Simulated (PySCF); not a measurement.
A molecule has these computed properties:

highest occupied level (PBE/def2-TZVPD, PySCF; gas phase, geometry B3LYP-D3(BJ)/def2-SVP): -13.52 eV
mean static polarisability (r2SCAN/def2-TZVPD, PySCF; gas phase, geometry B3LYP-D3(BJ)/def2-SVP): 77.2 bohr³
orbital gap (PBE/def2-TZVPD, PySCF; gas phase, geometry B3LYP-D3(BJ)/def2-SVP): 4.04 eV
orbital gap (r2SCAN/def2-TZVPD, PySCF; gas phase, geometry B3LYP-D3(BJ)/def2-SVP): 4.51 eV
mean static polarisability (PBE/def2-TZVPD, PySCF; gas phase, geometry B3LYP-D3(BJ)/def2-SVP): 79.1 bohr³
highest occupied level (r2SCAN/def2-TZVPD, PySCF; gas phase, geometry B3LYP-D3(BJ)/def2-SVP): -13.88 eV

Question: Identify it.
(A) ClMg+ (SMILES [Mg+][Cl])
(B) H2ClGa (SMILES [Cl][GaH2])
(C) ClNa (SMILES [Na][Cl])
(D) Cl3Te+ (SMILES Cl[Te+](Cl)Cl)

Answer: D, Cl3Te+ (SMILES Cl[Te+](Cl)Cl). The others differ: ClNa (SMILES [Na][Cl]) has highest occupied level -5.27 eV (PBE/def2-TZVPD, PySCF; gas phase, geometry PBE-D3(BJ)/def2-TZVPD) and highest occupied level -5.47 eV (r2SCAN/def2-TZVPD, PySCF; gas phase, geometry PBE-D3(BJ)/def2-TZVPD); ClMg+ (SMILES [Mg+][Cl]) has mean static polarisability 31.2 bohr³ (PBE/def2-TZVPD, PySCF; gas phase, geometry PBE0-D3(BJ)/def2-TZVPD) and orbital gap 2.31 eV (PBE/def2-TZVPD, PySCF; gas phase, geometry PBE0-D3(BJ)/def2-TZVPD); H2ClGa (SMILES [Cl][GaH2]) has highest occupied level -7.16 eV (PBE/def2-TZVPD, PySCF; gas phase, geometry B3LYP-D3(BJ)/def2-TZVP) and mean static polarisability 46.7 bohr³ (PBE/def2-TZVPD, PySCF; gas phase, geometry B3LYP-D3(BJ)/def2-TZVP).
